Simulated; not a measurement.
Input file for the program: R-PBE0/def2-TZVPPD on ClH3S (a complex). Files ending in .json are basis or fitting sets from the Basis Set Exchange.

Input:
```yaml
crystal:
  periodic: [false, false, false]
  atoms:
    - {symbol: Cl, position_ang: [-0.23466976, 0.31584645, -0.70187454]}
    - {symbol: H, position_ang: [-0.51165338, 0.48619689, 0.55671537]}
    - {symbol: S, position_ang: [-0.90400148, 0.61446653, 2.90848150]}
    - {symbol: H, position_ang: [0.38999690, 0.37991787, 3.18275159]}
    - {symbol: H, position_ang: [-1.21855490, -0.69004383, 2.97155344]}
basis:
  gaussian:
    orbitals: def2-TZVPPD.json
hamiltonian:
  xc: {name: PBE0}
scf: {lower_state_search: off}
```

The head of its log:

```
WARN dft: RAYON_NUM_THREADS=1 ignored (pool sized by the plan → 1); use --threads N
Functional definition: PBE0
these checks for a lower state are left out or cut short: stability, starts, cluster_reference, orbital_swaps, neighbouring_geometries, increment
integrals: 0.06 GiB planned
867 factors; their error is unknown
mean field: 0.54 GiB planned
mean field evaluation 1: about -23399.4686 eV, gradient 1.4e1 eV
mean field evaluation 2: about -23399.6884 eV, gradient 1.3e1 eV
```

Q: What total energy does the run end on?

A: -859.9361 hartree.
